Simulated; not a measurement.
The C1–Si2 bond of CH6Si (SMILES C[SiH3]) is stretched (multiplicity 1, the rest rigid).
Geometry at rest (charge 0, multiplicity 1):
```
atom    x (Å)    y (Å)    z (Å)
----  -------  -------  -------
C     -1.2365  -0.1163   0.0188
Si     0.6312   0.0594  -0.0096
H     -1.6836   0.5956   0.7151
H     -1.5280  -1.1213   0.3295
H     -1.6596   0.0675  -0.9705
H      1.0209   1.4268  -0.4324
H      1.2327  -0.9104  -0.9573
H      1.2000  -0.1916   1.3372
```

Frozen-core correlation.

Run with Gaussian orbitals. Each number belongs to the level named beside it.

Energies above the point at 1.876 Å (the B3LYP-D3(BJ) bond length), FIC-MRCISD+Q on CASSCF(2,2)/cc-pV(T+d)Z (kcal/mol): 10.47 at 1.689 Å; 5.64 at 2.064 Å; 98.80 at 6.004 Å.

### Question
Take the last value as the depth D of a Morse curve D(1 − e^(−a(R − R₀)))², fit a and R₀ to the two near points, and test it at 2.533 and 3.283 Å.

### Answer

With D = 98.8, both near points (counted from the curve's value at 1.876 Å) are met by a = 1.48 Å⁻¹ and R₀ = 1.879 Å, so k = 2Da² = 433 kcal/(mol Å²). The curve then gives 38.0 and 75.6 kcal/mol; the level itself gives 39.5 and 81.8, so Morse is off by -1.6 and -6.2.
